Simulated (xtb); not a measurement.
C₂H₅O₂, charge +2, doublet, geometry from GFN2-xTB of the parent state (a state made from the parent by changing its charge; the spin is typed, not shown lowest).

Here is a job for xtb.
```
$ xtb mol.xyz --gfn 1 --chrg 2 --uhf 1 --json

# file mol.xyz
9

C     -0.05075687     0.03312616    -0.00106988
O      0.11377432     1.30478316    -0.05777828
O     -1.23877575    -0.41055690     0.02708311
H     -1.95695509     0.25637179     0.00329567
C      1.04903561    -0.93384435     0.03298616
H      2.03083415    -0.46821058     0.00540150
H      0.96274621    -1.55815232     0.92681972
H      0.94995395    -1.63357894    -0.80169884
H      1.02375979     1.65406907    -0.07975445
```

Problem. What does this run give for the total energy, partial charges in atom order?

Solution. 
The total energy comes out as -14.946078 Ha and the partial charges in atom order comes out as C1 0.66, O2 -0.29, O3 -0.31, H4 0.53, C5 0.04, H6 0.23, H7 0.31, H8 0.31, H9 0.51. The top three occupied levels lie close together and xtb's electronic smearing spreads the hole over them (occupations 1.98, 1.69 and 1.33), so these charges are those of a mixture, not of one pure doublet state.
